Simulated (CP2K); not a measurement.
**C2HClFO+ (SMILES [O+]#CC(F)Cl): PM6**

What is the energy difference between two shapes of C2HClFO+ at PM6? 

The calculation is run with CP2K 2026.2.

7 further runs of the same task are left out: 4 that didn't finish, 3 set aside as unsound or not needed.

## (1) The system as given

C2HClFO+ has 6 atoms, charge +1, and is taken as a singlet. SMILES: `[O+]#CC(F)Cl`. The shape is that of a GFN2-xTB optimisation.

Bond lengths: O1–C2 1.116 Å, C2–C3 1.434 Å, C3–F4 1.318 Å, C3–Cl5 1.862 Å, C3–H6 1.107 Å. Angles: O1–C2–C3 178.1°, C2–C3–F4 116.3°, C2–C3–Cl5 86.6°, F4–C3–Cl5 113.1°, C2–C3–H6 116.5°, F4–C3–H6 110.6°, Cl5–C3–H6 111.8°.

## (2) Energy and gradient at PM6

qs.inp reads:

```
&GLOBAL
 PROJECT qs
 RUN_TYPE ENERGY_FORCE
 PRINT_LEVEL MEDIUM
&END GLOBAL
&FORCE_EVAL
 METHOD QS
 &DFT
  CHARGE 1
  &QS
   METHOD PM6
   EPS_DEFAULT 1.0E-10
   &SE
    &COULOMB
     CUTOFF [angstrom] 50
     RC_RANGE [angstrom] 0
    &END COULOMB
    &EXCHANGE
     CUTOFF [angstrom] 50
     RC_RANGE [angstrom] 0
    &END EXCHANGE
   &END SE
  &END QS
  &POISSON
   PERIODIC NONE
   POISSON_SOLVER ANALYTIC
  &END POISSON
  &SCF
   SCF_GUESS ATOMIC
   EPS_SCF 1.0E-06
   MAX_SCF 30
   &OT
    MINIMIZER DIIS
    PRECONDITIONER FULL_SINGLE_INVERSE
   &END OT
   &OUTER_SCF
    EPS_SCF 1.0E-06
    MAX_SCF 10
   &END OUTER_SCF
  &END SCF
  &PRINT
   &MOMENTS
    PERIODIC F
    REFERENCE COM
    MAX_MOMENT 1
   &END MOMENTS
   &MO_CUBES
    NLUMO 1
    NHOMO -1
    WRITE_CUBE F
   &END MO_CUBES
   &HIRSHFELD OFF
   &END HIRSHFELD
  &END PRINT
 &END DFT
 &SUBSYS
  &CELL
   ABC 10.8 10.2 10.6
   PERIODIC NONE
  &END CELL
  &COORD
   O      1.385050    -0.720780     1.330660
   C      0.560810    -0.402670     0.648600
   C     -0.474190     0.045930    -0.237080
   F     -0.795630    -0.771000    -1.220490
   Cl     0.707750     1.386410    -0.759620
   H     -1.383790     0.462100     0.237930
  &END COORD
  &TOPOLOGY
   &CENTER_COORDINATES
   &END CENTER_COORDINATES
  &END TOPOLOGY
 &END SUBSYS
 &PRINT
  &FORCES ON
  &END FORCES
 &END PRINT
&END FORCE_EVAL
```

On the command line:

```console
OMP_NUM_THREADS=1 cp2k.psmp -i qs.inp -o qs.out
```

The program printed:

```text
CP2K| version string:                                       CP2K version 2026.2
[...]
 GLOBAL| Method name                                                        CP2K
[...]
 GLOBAL| Run type                                                   ENERGY_FORCE
[...]
                             - Atoms:                                          6
[...]
                             - Spherical basis functions:                     26
[...]
 Number of electrons:                                                         28
[...]
     1 OT DIIS     0.80E-01    0.0     0.30535242       -41.6930144891 -4.17E+01
[...]
    17 OT DIIS     0.80E-01    0.0     0.00000059       -46.5118650091 -1.45E-10
  *** SCF run converged in    17 steps ***
  Core-core repulsion energy [eV]:                           1995.09161058786503
  Core Hamiltonian energy [eV]:                             -2032.04790423983400
  Two-electron integral energy [eV]:                        -2457.39183799105467
  Electronic energy [eV]:                                   -3260.74382323536111
  Total energy [eV]:                                        -1265.65221264749607
  Atomic reference energy [eV]:                              1271.58363037899358
  Heat of formation [kcal/mol]:                               136.78175314536369
[...]
 SE_DIPOLE| Moment [Debye]          0.19261891       1.62173754      -3.70909806
 SE_DIPOLE| Derivative [a.u.]       0.00000000       0.00000000       0.00000000
 *** WARNING in qs_scf_post_se.F:140 :: Printing of MO cube files not ***
 *** implemented for Semi-Empirical method.                           ***
 ENERGY| Total FORCE_EVAL ( QS ) energy [hartree]            -46.511865009147840
 FORCES| Atomic forces [hartree/bohr]
 FORCES|   Atom     x               y               z               |f|
 FORCES|      1  2.79770546E-02 -8.00047995E-03  2.19371862E-02   3.64412322E-02
 FORCES|      2 -1.16963996E-02 -2.39241745E-02  6.41914029E-03   2.73930147E-02
 FORCES|      3  1.31073310E-02  4.20854789E-02 -7.70965603E-03   4.47485022E-02
 FORCES|      4 -7.61667571E-04 -1.38185952E-02 -1.65838024E-02   2.15999123E-02
 FORCES|      5 -1.72028561E-02 -2.32997739E-03 -8.91399674E-03   1.95147737E-02
 FORCES|      6 -1.14234622E-02  5.98774819E-03  4.85112867E-03   1.37797702E-02
 FORCES| Sum    -1.11022302E-16 -8.88178420E-16 -6.66133815E-16
 FORCES| Total atomic force                                       1.11576033E-15
[...]
```

Wall time 0.93 s (1 thread of Arm Neoverse N1, shared host); peak memory 0.14 GiB.

## (3) The distorted shape at the same level

mol.inp reads:

```
&GLOBAL
  PROJECT mol
  RUN_TYPE ENERGY_FORCE
  PRINT_LEVEL MEDIUM
&END GLOBAL

&FORCE_EVAL
  METHOD QS
  &DFT
    CHARGE 1
    &QS
      METHOD PM6
      EPS_DEFAULT 1.0E-10
      &SE
        &COULOMB
          CUTOFF [angstrom] 50
          RC_RANGE [angstrom] 0
        &END COULOMB
        &EXCHANGE
          CUTOFF [angstrom] 50
          RC_RANGE [angstrom] 0
        &END EXCHANGE
      &END SE
    &END QS
    &POISSON
      PERIODIC NONE
      POISSON_SOLVER ANALYTIC
    &END POISSON
    # self-consistent field
    &SCF
      SCF_GUESS ATOMIC
      EPS_SCF 1.0E-06
      MAX_SCF 30
      &OT
        MINIMIZER DIIS
        PRECONDITIONER FULL_SINGLE_INVERSE
      &END OT
      &OUTER_SCF
        EPS_SCF 1.0E-06
        MAX_SCF 10
      &END OUTER_SCF
    &END SCF
    # extra output
    &PRINT
      &MOMENTS
        PERIODIC F
        REFERENCE COM
        MAX_MOMENT 1
      &END MOMENTS
      &MO_CUBES
        NLUMO 1
        NHOMO -1
        WRITE_CUBE F
      &END MO_CUBES
      &HIRSHFELD OFF
      &END HIRSHFELD
    &END PRINT
  &END DFT
  # structure
  &SUBSYS
    # vacuum box
    &CELL
      ABC 10.8 10.2 10.7
      PERIODIC NONE
    &END CELL
    &COORD
      O      1.301817    -0.696841     1.437839
      C      0.447012    -0.479122     0.739258
      C     -0.628094     0.029547    -0.138782
      F     -0.826402    -0.718854    -1.307822
      Cl     0.724620     1.517074    -0.805436
      H     -1.471652     0.429137     0.281960
    &END COORD
    &TOPOLOGY
      &CENTER_COORDINATES
      &END CENTER_COORDINATES
    &END TOPOLOGY
  &END SUBSYS
  # extra output
  &PRINT
    &FORCES ON
    &END FORCES
  &END PRINT
&END FORCE_EVAL
```

On the command line:

```console
OMP_NUM_THREADS=1 cp2k.psmp -i mol.inp -o mol.out
```

The program printed:

```text
CP2K| version string:                                       CP2K version 2026.2
[...]
 GLOBAL| Method name                                                        CP2K
[...]
 GLOBAL| Run type                                                   ENERGY_FORCE
[...]
                             - Atoms:                                          6
[...]
                             - Spherical basis functions:                     26
[...]
 Number of electrons:                                                         28
[...]
     1 OT DIIS     0.80E-01    0.0     0.31185180       -41.8281421663 -4.18E+01
[...]
    19 OT DIIS     0.80E-01    0.0     0.00000063       -46.4842414969 -9.41E-11
  *** SCF run converged in    19 steps ***
  Core-core repulsion energy [eV]:                           1921.35196148614955
  Core Hamiltonian energy [eV]:                             -2026.94632866375628
  Two-electron integral energy [eV]:                        -2318.61234295136819
  Electronic energy [eV]:                                   -3186.25250013944014
  Total energy [eV]:                                        -1264.90053865329082
  Atomic reference energy [eV]:                              1271.58363037899358
  Heat of formation [kcal/mol]:                               154.11576861610268
[...]
 SE_DIPOLE| Moment [Debye]          0.56233860       2.62672854      -4.33755510
 SE_DIPOLE| Derivative [a.u.]       0.00000000       0.00000000       0.00000000
 *** WARNING in qs_scf_post_se.F:140 :: Printing of MO cube files not ***
 *** implemented for Semi-Empirical method.                           ***
 ENERGY| Total FORCE_EVAL ( QS ) energy [hartree]            -46.484241496940420
 FORCES| Atomic forces [hartree/bohr]
 FORCES|   Atom     x               y               z               |f|
 FORCES|      1  5.71613846E-03 -5.54847548E-03  2.66034540E-03   8.39864612E-03
 FORCES|      2 -1.77329900E-02  6.62886840E-03 -1.04187518E-02   2.16090542E-02
 FORCES|      3  8.65249983E-02  8.76801206E-04 -7.58470674E-02   1.15065728E-01
 FORCES|      4  8.56344120E-03  2.72752255E-02  4.86168600E-02   5.63991979E-02
 FORCES|      5 -4.94904304E-02 -4.74658421E-02  2.16357232E-02   7.19055866E-02
 FORCES|      6 -3.35811575E-02  1.82334225E-02  1.33528907E-02   4.04777905E-02
 FORCES| Sum    -4.44089210E-16 -2.49800181E-16 -9.43689571E-16
 FORCES| Total atomic force                                       1.07245763E-15
[...]
```

It took 0.89 s on 1 thread of Arm Neoverse N1, shared host; peak memory 0.14 GiB.

## (4) Summary of results

Level: PM6.

| quantity | value |
| --- | --- |
| first shape: total energy | -46.51187 Eh |
| first shape: heat of formation at this unrelaxed shape | 136.8 kcal/mol |
| first shape: largest force on an atom | 2.301 eV/Å |
| distorted shape: total energy | -46.48424 Eh |
| distorted shape: heat of formation at this unrelaxed shape | 154.1 kcal/mol |
| distorted shape: largest force on an atom | 5.917 eV/Å |
| energy change with the atoms displaced | 0.752 eV |

**Reading.** With the atoms displaced the energy rises by 0.75 eV (72.5 kJ/mol). The first shape isn't relaxed at this level, so the change isn't measured from a minimum. The largest force (first shape) is 2.30 eV/Å: the shape isn't a stationary point for this species at this level.
